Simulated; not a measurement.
Compare A (`C=C(C=N)OC`) with its isomer B (`CC1C=NCO1`).

Gas-phase electronic energies from the program, PBE0-D4/def2-TZVP geometries. CCSD(T)/CBS is the MP2 limit (def2-TZVPP, def2-QZVPP) plus CCSD(T) − MP2 in def2-TZVPP, frozen cores. DFT in def2-TZVPP. B3LYP here is the variant with VWN-RPA as its local correlation; programs differ in this. Each species was taken in one conformer, which may not be the lowest.

A:

```xyz
13

C     1.447   -1.093    0.341
C     0.646   -0.113   -0.068
C     0.459    0.204   -1.493
N    -0.177    1.196   -1.955
O    -0.006    0.700    0.815
C    -1.328    0.280    1.115
H     1.596   -1.296    1.394
H     1.981   -1.695   -0.382
H     0.932   -0.489   -2.194
H    -0.538    1.758   -1.179
H    -1.764    1.048    1.752
H    -1.318   -0.675    1.649
H    -1.931    0.175    0.207
```

B:

```xyz
13

C    -1.1603   -1.2541    0.2526
C    -0.1248   -0.2059    0.6080
C     1.1852   -0.3621   -0.1079
N     1.5286    0.6474   -0.7840
C     0.5030    1.6416   -0.6059
O    -0.5311    1.0835    0.1917
H    -1.3139   -1.2904   -0.8278
H    -0.8414   -2.2413    0.5970
H    -2.1116   -1.0163    0.7307
H     0.0386   -0.2125    1.6981
H     1.7963   -1.2604   -0.0608
H     0.9321    2.5243   -0.1138
H     0.0992    1.9462   -1.5779
```

**Question.** Which isomer does CCSD(T)/CBS put lower? Give the gap. (Best estimate.)

**Answer.** The calculation gave: B, by 80.2 kJ/mol.

**Question.** Give E(B) − E(A) in kJ/mol with r2SCAN-D4, B3LYP-D4, HF/def2-TZVPP, BLYP-D4, LDA (SPW92), CCSD(T)/def2-SVP, B2PLYP. (Estimate.)

**Answer.** The calculation gave: r2SCAN-D4 -79.1, B3LYP-D4 -66.2, HF/def2-TZVPP -77.5, BLYP-D4 -53.9, LDA (SPW92) -99.2, CCSD(T)/def2-SVP -83.3, B2PLYP -72.8. None reverses the order clearly.

**Question.** Does the order hold for the free energy at 298.15 K (harmonic terms from PBE0-D4)? (Best estimate.)

**Answer.** Computed: Yes: G(B) − G(A) = -70.0 kJ/mol, for one conformer each. Modes under 60 cm⁻¹, often nearly free rotors, make the harmonic entropy too high.

Largest T1 diagnostic: 0.012.

From PBE to PBE0 (25 % exact exchange), in def2-TZVPP and without D4, E(B) − E(A) moves by −13.0 kJ/mol. At CCSD(T), def2-SVP lies −3.2 kJ/mol from the extrapolated value and def2-TZVPP −0.2 kJ/mol.

Wall times of runs on species here (13 atoms): BLYP-D4/def2-TZVPP single point (2 runs), 2.3 to 2.4 s each; r2SCAN-D4/def2-TZVPP single point (2 runs), 4 to 6 s each; B3LYP-D4/def2-TZVPP single point (2 runs), 4.5 to 6 s each; MP2/def2-QZVPP single point (2 runs), 26 to 40 s each; PBE0-D4/def2-TZVP relaxation (2 runs), 23 to 50 s each; CCSD(T)/def2-TZVPP single point (2 runs), 3 to 6.1 min each. They ran on 4 threads of Arm Neoverse V1 (where recorded). Some hosts were shared, and the program was a development build.
